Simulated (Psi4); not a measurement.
# C2H4F2 (SMILES FCCF) at SCAN/6-311+G(d,p) (Coulomb fitting set, sweep point 1)

What is the vertical ionisation energy of C2H4F2 at SCAN/6-311+G** (Coulomb fitting set, sweep point 1)? 

The results are computed with Psi4 1.11.

4 further runs of the same task are left out: 4 that didn't finish.

### 1 The molecule

C2H4F2: 8 atoms, total charge 0, spin state singlet. SMILES: `FCCF`. Geometry: relaxed at PBE0-D4/def2-TZVP. This is one conformer, not always the lowest.

Bond lengths: F1–C2 1.378 Å, C2–C3 1.498 Å, C3–F4 1.378 Å, C2–H5 1.094 Å, C2–H6 1.095 Å, C3–H7 1.095 Å, C3–H8 1.094 Å. Some angles: F1–C2–C3 110.9°, C2–C3–F4 110.9°, F1–C2–H5 108.2°, F1–C2–H6 108.3°, C3–C2–H5 110.5°, C3–C2–H6 109.4°, C2–C3–H7 109.4°, C2–C3–H8 110.5°, F4–C3–H7 108.3°, F4–C3–H8 108.2°.

### 2 A single-point energy at SCAN/6-311+G(d,p) (Coulomb fitting set, sweep point 1)

c2h4f2.inp

```
memory 1600 mb

molecule mol {
  0 1
  F     -2.48001987     1.46561489     1.65163953
  C     -0.21873580     1.35315729     0.36509509
  C      0.41177132    -1.31540056    -0.33519962
  F     -1.16809641    -2.17938335    -2.21636529
  H     -0.38017510     2.52815120    -1.32815621
  H      1.26658894     2.11263822     1.59088484
  H      2.36007896    -1.40306496    -1.02948500
  H      0.20860687    -2.56173163     1.30160556
  units bohr
  symmetry c1
}

set {
  basis                6-311+G**
  puream               true
  scf_type             df
  dft_radial_points    99
  dft_spherical_points 590
  df_basis_scf         def2-universal-jfit
}

energy('scan')
```

Started as:

```console
$ psi4 c2h4f2.inp c2h4f2.out -n 1
```

c2h4f2.out, shortened:

```text
[...]
  Running in c1 symmetry.
[...]
  Nuclear repulsion =  128.134632075241342
[...]
  Multiplicity = 1
[...]
  Nalpha       = 17
  Nbeta        = 17
[...]
    Number of basis functions: 112
[...]
   @DF-RKS iter   1:  -278.06883435658551   -2.72188e-01   6.02005e-03 DIIS/ADIIS
[...]
   @DF-RKS iter   8:  -278.28815860408798   -3.12659e-08   2.66137e-07 DIIS
[...]
    Orbital Energies [Eh]
    ---------------------
    Doubly Occupied:
       1A    -24.477605     2A    -24.477604     3A    -10.123508
       4A    -10.123342     5A     -1.175162     6A     -1.164602
       7A     -0.746325     8A     -0.613370     9A     -0.497345
      10A     -0.497239    11A     -0.470250    12A     -0.440379
      13A     -0.432549    14A     -0.364861    15A     -0.321497
      16A     -0.321142    17A     -0.304757
[...]
  @DF-RKS Final Energy:  -278.28815860408798
   => Energetics <=
    Nuclear Repulsion Energy =            128.1346320752413419
    One-Electron Energy =                -638.2059154805588150
    Two-Electron Energy =                 265.0059037397067527
    DFT Exchange-Correlation Energy =     -33.2227789384773047
    Empirical Dispersion Energy =           0.0000000000000000
    VV10 Nonlocal Energy =                  0.0000000000000000
    Total Energy =                       -278.2881586040879824
[...]
 Multipole Moments:
 ------------------------------------------------------------------------------------
     Multipole            Electronic (a.u.)      Nuclear  (a.u.)        Total (a.u.)
 ------------------------------------------------------------------------------------
 L = 1.  Multiply by 2.5417464519 to convert [e a0] to [Debye]
 Dipole X            :         -3.3910077            4.4835203            1.0925126
 Dipole Y            :         -0.6634642            0.8772153            0.2137511
 Dipole Z            :         -0.5249214            0.6940443            0.1691230
 Magnitude           :                                                    1.1260000
[...]
```

Run time: 29 s. Hardware: 1 thread of Intel Xeon Platinum 8488C (Sapphire Rapids), shared host; peak memory 1.3 GiB.

### 3 The doublet cation, same level

input.in

```
memory 1600 mb

molecule {
  1 2
  F     -2.48001987     1.46561489     1.65163953
  C     -0.21873580     1.35315729     0.36509509
  C      0.41177132    -1.31540056    -0.33519962
  F     -1.16809641    -2.17938335    -2.21636529
  H     -0.38017510     2.52815120    -1.32815621
  H      1.26658894     2.11263822     1.59088484
  H      2.36007896    -1.40306496    -1.02948500
  H      0.20860687    -2.56173163     1.30160556
  units bohr
  symmetry c1
}

set {
  basis                6-311+G**
  reference            uks
  puream               true
  scf_type             df
  dft_radial_points    99
  dft_spherical_points 590
  df_basis_scf         def2-universal-jfit
  maxiter              100
}

e_tot = energy("scan")
print_variables()
```

Started as:

```console
$ psi4 -i input.in -o input.out -n 1
```

input.out, shortened:

```text
[...]
  Running in c1 symmetry.
[...]
  Nuclear repulsion =  128.134632075241342
[...]
  Multiplicity = 2
[...]
  Nalpha       = 17
  Nbeta        = 16
[...]
    Number of basis functions: 112
[...]
   @DF-UKS iter   1:  -277.69542046906395    1.01225e-01   4.99934e-03 DIIS/ADIIS
[...]
   @DF-UKS iter  11:  -277.85069269753592   -1.73312e-07   5.96553e-07 DIIS
[...]
   @S^2 Observed:                7.522442490E-01
[...]
    Orbital Energies [Eh]
    ---------------------
    Alpha Occupied:
       1A    -24.804124     2A    -24.804122     3A    -10.422980
       4A    -10.422810     5A     -1.485200     6A     -1.474839
       7A     -1.047236     8A     -0.897412     9A     -0.787878
      10A     -0.784123    11A     -0.776521    12A     -0.727087
      13A     -0.720317    14A     -0.683291    15A     -0.620683
      16A     -0.609092    17A     -0.603226
    Alpha Virtual:
      18A     -0.220476    19A     -0.189777    20A     -0.167059
      21A     -0.130100    22A     -0.112826    23A     -0.108872
      24A     -0.094458    25A     -0.061908    26A     -0.035822
[...]
  @DF-UKS Final Energy:  -277.85069269753592
   => Energetics <=
    Nuclear Repulsion Energy =            128.1346320752413419
    One-Electron Energy =                -628.2198099879637994
    Two-Electron Energy =                 255.0405123867659256
    DFT Exchange-Correlation Energy =     -32.8060271715794158
    Empirical Dispersion Energy =           0.0000000000000000
    VV10 Nonlocal Energy =                  0.0000000000000000
    Total Energy =                       -277.8506926975359193
[...]
 Multipole Moments:
 ------------------------------------------------------------------------------------
     Multipole            Electronic (a.u.)      Nuclear  (a.u.)        Total (a.u.)
 ------------------------------------------------------------------------------------
 L = 1.  Multiply by 2.5417464519 to convert [e a0] to [Debye]
 Dipole X            :         -2.9383646            4.4835203            1.5451557
 Dipole Y            :         -0.5748992            0.8772153            0.3023160
 Dipole Z            :         -0.4548582            0.6940443            0.2391861
 Magnitude           :                                                    1.5925172
[...]
```

Wall time 56 s (1 thread of Intel Xeon Platinum 8488C (Sapphire Rapids), shared host); peak memory 1.3 GiB.

### 4 Results

Level: SCAN/6-311+G** (Coulomb fitting set, sweep point 1).

| quantity | value |
| --- | --- |
| singlet C2H4F2: total energy | -278.28816 Eh |
| singlet C2H4F2: dipole moment | 2.86 D |
| singlet C2H4F2: HOMO energy | -8.29 eV |
| singlet C2H4F2: LUMO energy | 0.51 eV |
| singlet C2H4F2: HOMO–LUMO gap | 8.80 eV |
| doublet cation: total energy | -277.85069 Eh |
| doublet cation: HOMO energy (highest over α and β) | -16.17 eV |
| doublet cation: LUMO energy (lowest over α and β) | -15.52 eV |
| doublet cation: ⟨S²⟩ | 0.752 |
| vertical ionisation energy (to the doublet cation) | 11.904 eV |

The vertical ionisation energy comes to 11.90 eV (1149 kJ/mol). The negative HOMO energy of the first species, 8.29 eV, lies 3.61 eV below that difference.
